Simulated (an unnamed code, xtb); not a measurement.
**Two isomers of CH5B2−**

Structure a is `B[BH-]=C`, a singlet and structure b is `[BH3-]B=C`, a singlet. Both are isolated ions in the gas phase, relaxed with B3LYP-D3(BJ)/def2-SVPD; the shapes shown needn't be the lowest conformers.

a (Å):

```yaml
atoms:
  - { symbol: C, position_ang: [-1.0473, -1.2658, -1.0685] }
  - { symbol: B, position_ang: [-2.7971, 0.7502, -1.3139] }
  - { symbol: B, position_ang: [-1.5616, -0.1919, -1.9351] }
  - { symbol: H, position_ang: [-3.6057, 1.4108, -1.9643] }
  - { symbol: H, position_ang: [-3.0202, 0.8000, -0.1077] }
  - { symbol: H, position_ang: [-1.1804, -0.1285, -3.1090] }
  - { symbol: H, position_ang: [-1.3492, -1.3652, -0.0143] }
  - { symbol: H, position_ang: [-0.3662, -2.0734, -1.3859] }
```

b (Å):

```xyz
8

C    -0.4078   -1.5059   -0.9771
B    -0.1813    1.2942    0.2660
B    -0.2550   -0.2375   -0.3567
H     0.9035    1.8640    0.1080
H    -1.0896   -1.6802   -1.8167
H    -1.0174    1.8268   -0.5013
H    -0.5989    1.4012    1.4238
H     0.1489   -2.3921   -0.6529
```

Energies in hartree; the thermal terms are from B3LYP-D3(BJ)/def2-SVPD harmonic frequencies (ideal gas, rigid rotor, one conformer each, 298.15 K, 1 atm) and include the zero-point energy:

```
                              a          b
E, CCSD(T)/def2-SVPD  −90.420177  −90.427479
    E, MP2/def2-SVPD  −90.361320  −90.369750
  E, MP2/def2-TZVPPD  −90.516561  −90.524980
   zero-point energy    0.055048    0.052700
        H(298 K) − E    0.060647    0.058894
        G(298 K) − E    0.029540    0.027006
```

Question: Correct the CCSD(T) difference for the basis set by the MP2 change, then work out ΔE, ΔE₀, ΔH and ΔG for a → b in kJ/mol (1 Eh = 2625.50 kJ/mol) and the equilibrium ratio [b]/[a].

Answer: 1. Differences b − a: CCSD(T) −0.007302, MP2 in the small set −0.008430, MP2 in the large set −0.008419 Eh.
2. ΔE = −0.007302 + (−0.008419 − (−0.008430)) = −0.007291 Eh = −19.14 kJ/mol.
3. ΔE₀ = ΔE + ΔZPE = −0.007291 + (−0.002348) Eh = −25.31 kJ/mol.
4. ΔH = ΔE + (−0.001753) Eh = −23.75 kJ/mol.
5. ΔG = ΔE + (−0.002534) Eh = −25.80 kJ/mol, so ΔS = (ΔH − ΔG)/T = +6.9 J/(mol K).
6. kT = 0.9442 mEh, so K = [b]/[a] = exp(−ΔG/kT) = exp(+10.41) ≈ 3.3 × 10^4.

Structure b is favoured at this temperature. An error of 4 kJ/mol in ΔG would change K by a factor of 5. GFN2-xTB gave ΔE the other sign. Mirror images and further conformers aren't counted.

As drawn, both hold the same kinds of bond in the same numbers.

Other levels gave ΔE = +4.1 (GFN2-xTB); −33.2 (HF/STO-3G, GFN2-xTB geometries); −35.6 (r2SCAN-D4/def2-SVPD, GFN2-xTB geometries); −29.0 (B3LYP-D3(BJ)/def2-SVPD); −23.9 (HF/def2-SVPD); −22.1 (MP2/def2-SVPD); −19.2 (CCSD(T)/def2-SVPD) kJ/mol. The correlated steps freeze 3 core orbitals. Programs: unnamed code, xtb 6.7.1.

Wall times with 8 atoms in the input: unnamed code (12 runs), 0.06 to 38 s each. They ran on 2 threads of Arm Neoverse V1. The hosts were shared, so the times are rough. The unnamed code was a development build.
